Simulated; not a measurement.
For Si (P6₃/mmc, No. 194, 4 atoms in the cell; start mp-165; another form than the element's usual one), LDA (PAW) gives:

- lattice parameter a: 3.802 Å
- c axis length: 6.289 Å

Question: What does PBE-D3(BJ) (plane waves, PAW) give for the same quantities?

Answer: 
- lattice constant a: 3.816 Å (grows by 0.4 %)
- lattice parameter c: 6.313 Å (rises by 0.4 %)

Changes are worked out from the printed values.

Unless a cell is named, each level is at its own relaxed cell (LDA 19.68, PBE-D3(BJ) 19.90 Å³/atom).

Caveats: the relaxation could not lower the start's symmetry, so the cell can be a saddle point above a distorted one (LDA, PBE-D3(BJ)). The program's density-functional and Hartree–Fock values are scalar-relativistic unless marked +SOC, with PAW data made under PBE.

A start named mp-… is a Materials Project structure, which need not be a measured phase.
